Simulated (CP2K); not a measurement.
# CH3 (methyl radical): UPBE/TZV2P-MOLOPT-PBE-GTH (core potential)

Aim: the energy change on altering one bond length of CH3 (methyl radical) at UPBE/TZV2P-MOLOPT-PBE-GTH (core potential), from 2 runs. 

The results are computed with CP2K 2026.2.

### Step 1. The molecule

CH3: 4 atoms, total charge 0, spin state doublet. SMILES: `[CH3]`. The coordinates come from a PBE0-D4/def2-TZVP relaxation.

Bond lengths: C1–H2 1.080 Å, C1–H3 1.080 Å, C1–H4 1.080 Å. Angles: H2–C1–H3 120.0°, H2–C1–H4 120.0°, H3–C1–H4 120.0°.

### Step 2. The energy at UPBE/TZV2P-MOLOPT-PBE-GTH (core potential)

Contents of molecule.inp:

```
&GLOBAL
 PROJECT_NAME molecule
 RUN_TYPE ENERGY
 PRINT_LEVEL MEDIUM
&END GLOBAL

&FORCE_EVAL
 METHOD QS
 &DFT
  BASIS_SET_FILE_NAME BASIS_MOLOPT_UZH
  POTENTIAL_FILE_NAME POTENTIAL_UZH
  MULTIPLICITY 2
  SPIN_POLARIZED T
  # Quickstep
  &QS
   METHOD GPW
   EPS_DEFAULT 1.0E-10
  &END QS
  # real-space grids
  &MGRID
   CUTOFF 400
   REL_CUTOFF 50
   NGRIDS 4
  &END MGRID
  # isolated system
  &POISSON
   PERIODIC NONE
   POISSON_SOLVER MULTIPOLE
  &END POISSON
  &SCF
   SCF_GUESS ATOMIC
   EPS_SCF 1.0E-06
   MAX_SCF 40
   &OT
    MINIMIZER DIIS
    PRECONDITIONER FULL_ALL
   &END OT
   &OUTER_SCF
    EPS_SCF 1.0E-06
    MAX_SCF 5
   &END OUTER_SCF
  &END SCF
  &XC
   &XC_FUNCTIONAL PBE
   &END XC_FUNCTIONAL
  &END XC
  &PRINT
   &MOMENTS
    PERIODIC F
    REFERENCE COM
    MAX_MOMENT 1
   &END MOMENTS
   &MO_CUBES
    NLUMO 1
    NHOMO -1
    WRITE_CUBE F
   &END MO_CUBES
   &HIRSHFELD OFF
   &END HIRSHFELD
  &END PRINT
 &END DFT
 &SUBSYS
  # vacuum box
  &CELL
   ABC 8.7 8.6 8.2
   PERIODIC NONE
  &END CELL
  &COORD
   C      0.000000     0.000000     0.000000
   H      0.091200     0.901900     0.587200
   H     -0.883200    -0.167600    -0.598700
   H      0.792000    -0.734300     0.011400
  &END COORD
  &TOPOLOGY
   &CENTER_COORDINATES
   &END CENTER_COORDINATES
  &END TOPOLOGY
  &KIND C
   BASIS_SET TZV2P-MOLOPT-PBE-GTH-q4
   POTENTIAL GTH-PBE-q4
  &END KIND
  &KIND H
   BASIS_SET TZV2P-MOLOPT-PBE-GTH-q1
   POTENTIAL GTH-PBE-q1
  &END KIND
 &END SUBSYS
&END FORCE_EVAL
```

The run is started by

```
$ OMP_NUM_THREADS=1 cp2k.psmp molecule.inp > molecule.out
```

Output:

```text
CP2K| version string:                                       CP2K version 2026.2
[...]
 GLOBAL| Method name                                                        CP2K
[...]
 GLOBAL| Run type                                                         ENERGY
[...]
 DFT| Spin unrestricted (spin-polarized) Kohn-Sham calculation               UKS
 DFT| Multiplicity                                                             2
[...]
 DFT| Charge                                                                   0
[...]
 FUNCTIONAL| PBE:
 QS| Method:                                                                 GPW
[...]
 QS| Density cutoff [a.u.]:                                                200.0
[...]
 QS| Relative density cutoff [a.u.]:                                        25.0
[...]
                             - Atoms:                                          4
[...]
                             - Spherical basis functions:                     71
[...]
 Number of electrons:                                                          4
[...]
     1 OT DIIS     0.15E+00    3.5     0.07100004        -7.0105005970 -7.01E+00
[...]
    14 OT DIIS     0.15E+00    4.4     0.00000071        -7.4040468656 -4.40E-10
  *** SCF run converged in    14 steps ***
[...]
  Overlap energy of the core charge distribution:               0.00000125867214
  Self energy of the core charge distribution:                -17.55062596954943
  Core Hamiltonian energy:                                      5.62387428991726
  Hartree energy:                                               7.30190427610091
  Exchange-correlation energy:                                 -2.77920072074512
  Total energy:                                                -7.40404686560425
[...]
                     Mulliken Population Analysis
 #  Atom  Element  Kind  Atomic population (alpha,beta) Net charge  Spin moment
       1     C        1         2.572862     1.477596    -0.050458     1.095267
       2     H        2         0.475741     0.507465     0.016794    -0.031724
       3     H        2         0.475699     0.507465     0.016836    -0.031766
       4     H        2         0.475698     0.507474     0.016828    -0.031777
 # Total charge and spin        4.000000     3.000000     0.000000     1.000000
[...]
  Dipole moment [Debye]
    X= -0.1345328E-03 Y=  0.3612214E-03 Z= -0.8557271E-04  Total=      0.0003948
[...]
 HOMO - LUMO gap [eV] :    7.343736
 ENERGY| Total FORCE_EVAL ( QS ) energy [hartree]             -7.404046865604245
[...]
```

Wall time 62 s (1 thread of Intel Xeon at 2.70GHz, shared host); peak memory 0.72 GiB.

### Step 3. The distorted shape, same level

Contents of mol.inp:

```
&FORCE_EVAL
   METHOD QUICKSTEP
   &DFT
      BASIS_SET_FILE_NAME BASIS_MOLOPT_UZH
      POTENTIAL_FILE_NAME POTENTIAL_UZH
      CHARGE 0
      MULTIPLICITY 2
      UKS T
      &QS
         METHOD GPW
         EPS_DEFAULT 1.0E-10
      &END QS
      &MGRID
         CUTOFF 400
         REL_CUTOFF 50
         NGRIDS 4
      &END MGRID
      &POISSON
         PERIODIC NONE
         POISSON_SOLVER MULTIPOLE
      &END POISSON
      &SCF
         SCF_GUESS ATOMIC
         EPS_SCF 1.0E-06
         MAX_SCF 30
         &OT ON
            MINIMIZER DIIS
            PRECONDITIONER FULL_ALL
         &END OT
         &OUTER_SCF
            EPS_SCF 1.0E-06
            MAX_SCF 8
         &END OUTER_SCF
      &END SCF
      &XC
         &XC_FUNCTIONAL PBE
         &END XC_FUNCTIONAL
      &END XC
      &PRINT
         &MOMENTS
            PERIODIC F
            REFERENCE COM
            MAX_MOMENT 1
         &END MOMENTS
         &MO_CUBES
            NLUMO 3
            NHOMO -1
            WRITE_CUBE F
         &END MO_CUBES
         &HIRSHFELD OFF
         &END HIRSHFELD
      &END PRINT
   &END DFT
   &SUBSYS
      &CELL
         ABC [angstrom] 9.4 8.6 8.7
         PERIODIC NONE
      &END CELL
      &COORD
         C      5.098862     4.216200     4.595217
         H      5.190062     5.118100     5.182418
         H      3.509138     3.914527     3.517582
         H      5.890862     3.481900     4.606618
      &END COORD
      &KIND C
         BASIS_SET TZV2P-MOLOPT-PBE-GTH-q4
         POTENTIAL GTH-PBE-q4
      &END KIND
      &KIND H
         BASIS_SET TZV2P-MOLOPT-PBE-GTH-q1
         POTENTIAL GTH-PBE-q1
      &END KIND
   &END SUBSYS
&END FORCE_EVAL
&GLOBAL
   PROJECT_NAME mol
   RUN_TYPE ENERGY
   PRINT_LEVEL MEDIUM
&END GLOBAL
```

The run is started by

```
$ OMP_NUM_THREADS=1 cp2k.psmp -i mol.inp > mol.out 2>&1
```

Output:

```text
CP2K| version string:                                       CP2K version 2026.2
[...]
 GLOBAL| Method name                                                        CP2K
[...]
 GLOBAL| Run type                                                         ENERGY
[...]
 DFT| Spin unrestricted (spin-polarized) Kohn-Sham calculation               UKS
 DFT| Multiplicity                                                             2
[...]
 DFT| Charge                                                                   0
[...]
 FUNCTIONAL| PBE:
 QS| Method:                                                                 GPW
[...]
 QS| Density cutoff [a.u.]:                                                200.0
[...]
 QS| Relative density cutoff [a.u.]:                                        25.0
[...]
                             - Atoms:                                          4
[...]
                             - Spherical basis functions:                     71
[...]
 Number of electrons:                                                          4
[...]
     1 OT DIIS     0.15E+00    3.2     0.08543763        -6.8859701858 -6.89E+00
[...]
    19 OT DIIS     0.15E+00    3.0     0.00000045        -7.2753851542 -1.76E-10
  *** SCF run converged in    19 steps ***
[...]
  Overlap energy of the core charge distribution:               0.00000083912937
  Self energy of the core charge distribution:                -17.55062596954943
  Core Hamiltonian energy:                                      5.28398848759752
  Hartree energy:                                               7.61215370027323
  Exchange-correlation energy:                                 -2.62090221160402
  Total energy:                                                -7.27538515415333
[...]
                     Mulliken Population Analysis
 #  Atom  Element  Kind  Atomic population (alpha,beta) Net charge  Spin moment
       1     C        1         2.741995     1.374759    -0.116755     1.367236
       2     H        2         0.464154     0.498144     0.037701    -0.033990
       3     H        2         0.329672     0.628908     0.041420    -0.299235
       4     H        2         0.464178     0.498189     0.037633    -0.034011
 # Total charge and spin        4.000000     3.000000     0.000000     1.000000
[...]
  Dipole moment [Debye]
    X=  0.3979303E+00 Y=  0.7596492E-01 Z=  0.2705618E+00  Total=      0.4871580
[...]
 WARNING : did not converge in ot_eigensolver
 number of iterations          299  exceeded maximum
 current gradient / target gradient   3.1734858769684986E-004  /    1.0000000000000001E-005
[...]
 WARNING : did not converge in ot_eigensolver
 number of iterations          299  exceeded maximum
 current gradient / target gradient   1.1403561380706711E-004  /    1.0000000000000001E-005
[...]
 HOMO - LUMO gap [eV] :    4.871755
 ENERGY| Total FORCE_EVAL ( QS ) energy [hartree]             -7.275385154153332
[...]
```

Wall time 69 s (1 thread of Intel Xeon at 2.70GHz, shared host); peak memory 0.82 GiB.

### Step 4. Summary of results

Level: UPBE/TZV2P-MOLOPT-PBE-GTH (core potential).

```
                                                         quantity        value
                                        first shape: total energy  -7.40405 Eh
                                       first shape: dipole moment       0.00 D
                  first shape: HOMO energy (highest over α and β)     -5.43 eV
                   first shape: LUMO energy (lowest over α and β)     -2.57 eV
                                                first shape: ⟨S²⟩        0.754
                                    distorted shape: total energy  -7.27539 Eh
                                   distorted shape: dipole moment       0.49 D
              distorted shape: HOMO energy (highest over α and β)     -5.70 eV
               distorted shape: LUMO energy (lowest over α and β)     -2.94 eV
                                            distorted shape: ⟨S²⟩        0.835
energy change with the C1–H3 bond stretched from 1.080 to 1.944 Å     3.501 eV
```

**Reading.** With the C1–H3 bond stretched from 1.080 to 1.944 Å the energy rises by 3.50 eV (338 kJ/mol). The first shape isn't relaxed at this level, so the change isn't measured from a minimum.
